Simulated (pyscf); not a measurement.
Single points on ωB97X-D3(BJ)/def2-SVP structures (PySCF, gas phase).

Task: PBE/def2-TZVP puts the barrier of HO–SiH₂–F (SMILES O[SiH2]F) + HF (SMILES F) + HF (SMILES F) → F–SiH₂–F (SMILES F[SiH2]F) + H₂O (SMILES O) + HF (SMILES F) (multi-bond step; singlet surface; O–Si, F–H, F–H broken, F–Si, H–O, F–H formed) at -29.7 kJ/mol and the reaction energy at -39.5 kJ/mol, from the separated reactants. What do r²SCAN/def2-TZVP, B3LYP-D3(BJ)/def2-TZVP, ωB97M-D3(BJ)/def2-TZVP give on the same structures?

Result: r²SCAN: ΔE‡ = -31.8 kJ/mol, ΔE = -40.4 kJ/mol; B3LYP-D3(BJ): ΔE‡ = -12.6 kJ/mol, ΔE = -39.7 kJ/mol; ωB97M-D3(BJ): ΔE‡ = -9.7 kJ/mol, ΔE = -38.8 kJ/mol. PBE's barrier lies among them. Its reaction energy also lies among theirs, closest to B3LYP-D3(BJ)'s. On the reactant side the descent ends in a bound adduct, 66.1 kJ/mol under the separated species and 57.9 kJ/mol under the saddle at ωB97X-D3(BJ)/def2-TZVP. On the product side the descent ends in a bound adduct (not fully relaxed), 48.0 kJ/mol under the separated species and 77.5 kJ/mol under the saddle at ωB97X-D3(BJ)/def2-TZVP. At PBE, r²SCAN, B3LYP-D3(BJ), ωB97M-D3(BJ) the saddle lies under the separated reactants, which points to a path from their complex (located at ωB97X-D3(BJ) alone). One saddle was located; it need not be the lowest between these sides.
